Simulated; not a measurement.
in.yaml

```yaml
crystal:
  periodic: [false, false, false]
  atoms:
    - {symbol: Ga, position_ang: [0.000000, 0.000000, 0.000000]}
    - {symbol: As, position_ang: [0.000000, 0.000000, 2.464100]}
basis:
  gaussian: {orbitals: aug-cc-pVDZ}
total_charge: -1
magnetization: {spin_polarized: true, initial_magnetization: 3}
hamiltonian: {xc: {name: PBE0}}
output: {orbitals: {seedname: orbitals}}
```

```sh
$ dft run in.yaml --threads 1 --pin off --events-out ev --progress --plain --max-ram 2393MiB
```

The program prints:

```
839 factors; integrals over basis functions are off by at most 5.7e-4 eV
mean field evaluation 1: about -113201.1897 eV, gradient 1.1e1 eV
mean field evaluation 2: about -113201.4619 eV, gradient 1.1e1 eV
mean field evaluation 4: about -113202.4864 eV, gradient 5.4e-1 eV
mean field evaluation 8: about -113202.4868 eV, gradient 9.9e-3 eV
mean field evaluation 16: about -113202.4868 eV, gradient 9.2e-6 eV
mean field evaluation 32: about -113202.6117 eV, gradient 3.3e-5 eV
mean field evaluation 64: about -113202.3810 eV, gradient 4.4e-1 eV
mean field -113202.61170898 eV, -4160.1192488188 hartree, gradient 3.6e-6 eV, S^2 3.760239; 15 other end points of the search recorded, 0 dependent functions left out
reference -113202.61174107 eV, -4160.1192499983 hartree; 34, 31 occupied and 38, 41 virtual orbitals, 839 factors
Total energy: -113202.61174107 eV, -4160.1192499983 hartree
```

Ran on 1 thread of Arm Neoverse V1, shared host: 29 s wall, 0.27 GiB peak host memory.
